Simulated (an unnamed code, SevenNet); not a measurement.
For 1T (CdI2-type) PdTe2, the machine-learned potential SevenNet-l3i5 (trained on PBE and PBE+U data) gives:

equilibrium lattice constant a: 4.110 Å
lattice parameter c: 5.186 Å
enthalpy of formation: -0.352 eV/atom

Question: What does PBE0 in the unnamed code (PAW) give for the same quantities?

Answer: 
- lattice constant a: 4.059 Å (drops by 1.2 %)
- lattice parameter c: 5.159 Å (falls by 0.5 %)
- formation enthalpy: -0.399 eV/atom (moves by -0.047 eV/atom)

Changes are worked out from the printed values.

Unless a cell is named, each level is at its own relaxed cell (SevenNet-l3i5 25.29, PBE0 24.53 Å³/atom).

Levels without +SOC leave out spin–orbit coupling, which shifts energies and cells of such heavy elements.

Caveats: the cell comes from a level without a dispersion term, which matters for the spacing of layers, chains or molecules (PBE0). The unnamed code's density-functional and Hartree–Fock values are scalar-relativistic unless marked +SOC, with PAW data made under PBE.

The unnamed code is an electronic-structure program.
